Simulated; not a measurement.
in.yaml

```yaml
crystal:
  periodic: [false, false, false]
  atoms:
    - {symbol: As, position_ang: [0.000000, 0.000000, 0.000000]}
    - {symbol: Na, position_ang: [0.000000, 0.000000, 3.339000]}
basis:
  gaussian: {orbitals: cc-pVDZ}
magnetization: {spin_polarized: false, initial_magnetization: 2}
correlation: {method: fci, electrons: outside_noble_gas}
```

```sh
$ dft run in.yaml --threads 1 --pin off --events-out ev --progress --plain --max-ram 2393MiB
```

Log:

```
838 factors; integrals over basis functions are off by at most 1.9e-7 eV
mean field evaluation 1: about -65198.4686 eV, gradient 5.8e0 eV
mean field evaluation 2: about -65198.4719 eV, gradient 5.8e0 eV
mean field evaluation 4: about -65198.7065 eV, gradient 9.2e-1 eV
mean field evaluation 8: about -65198.7201 eV, gradient 2.4e-2 eV
mean field evaluation 16: about -65197.9101 eV, gradient 3.9e-1 eV
mean field evaluation 32: about -65198.6551 eV, gradient 8.4e-1 eV
mean field -65198.72016240 eV, -2396.0087726883 hartree, gradient 2.7e-6 eV, S^2 2.000000; 7 other end points of the search recorded, 0 dependent functions left out
mean field evaluation 64: about -65199.1148 eV, gradient 4.6e-1 eV
determinant -65198.72016240 eV, -2396.0087726883 hartree, with singles and doubles -65201.41006594 eV, -2396.1076248201 hartree
determinant -65197.91236354 eV, -2395.9790866278 hartree, with singles and doubles -65200.42850509 eV, -2396.0715531242 hartree
unrestricted determinant -65199.15412485 eV, -2396.0247205143 hartree, S^2 2.6694
19 core orbitals not correlated: weight in the atoms' cores, before any rotation towards them, 1.000 or more for the frozen orbitals, at most 0.000 for the correlated occupied ones
reference -65198.72016240 eV, -2396.0087726883 hartree; 4, 2 occupied and 22, 24 virtual orbitals, 838 factors
state -65201.54286964 eV, -2396.1125052663 hartree
Total energy: -65201.54286964 eV, -2396.1125052663 hartree
```

Natural occupations: 1.9535 1.8046 0.9900 0.9900 0.1697 0.0135 0.0134 0.0134 0.0101 0.0101 0.0074 0.0070 0.0070 0.0054 0.0014 0.0014 0.0010 0.0003 0.0003 0.0003 0.0001 0.0001 0.0001 0.0000.

Ran on 1 thread of AMD EPYC 7B13, shared host: 15 s wall, 0.27 GiB peak host memory.
